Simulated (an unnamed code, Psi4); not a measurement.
System: C$_{4}$H$_{5}$, charge 0, multiplicity 2. SMILES: C=C1[CH]C1
Geometry from a B3LYP-D3(BJ)/def2-TZVP (unnamed code) optimisation:
```
C
C 1 1.3445
C 1 1.3564 2 151.48
H 2 1.0747 1 149.92 3 0.00
H 3 1.0811 1 121.15 2 180.00
H 3 1.0824 5 118.05 1 -180.00
C 2 1.4870 4 146.10 1 -180.00
H 7 1.0898 2 119.47 4 -73.81
H 7 1.0898 8 113.46 2 -149.46
```
Charge 0, spin multiplicity 2.

Wanted: atomisation energy, in kcal/mol. Conventions: spin-orbit terms left out; open shells spin-unrestricted; six Cartesian d functions in 6-31G* and its kin unless marked 5d; no dispersion term unless named; non-relativistic; atomisation electronic, to ground-state atoms. Ab initio and DFT rows: single points at B3LYP-D3(BJ) geometries (unnamed code).

```tsv
species	coefficient	E at wB97X-D/6-31G* (Psi4), Eh	E at PBE0/def2-TZVPD (unnamed code), Eh
C=C1[CH]C1	-1	-155.24048	-155.16448
C atom	+4	-37.83024	-37.80543
H atom	+5	-0.50061	-0.50104
```

 1 Eh = 627.5095 kcal/mol.

Compute it at each level from the table.


- wB97X-D/6-31G*: the sum of coefficient times E is 1.41647 Eh, or 888.85 kcal/mol. Result: 888.8 kcal/mol.
- PBE0/def2-TZVPD: the sum of coefficient times E is 1.43756 Eh, or 902.08 kcal/mol. Result: 902.1 kcal/mol.
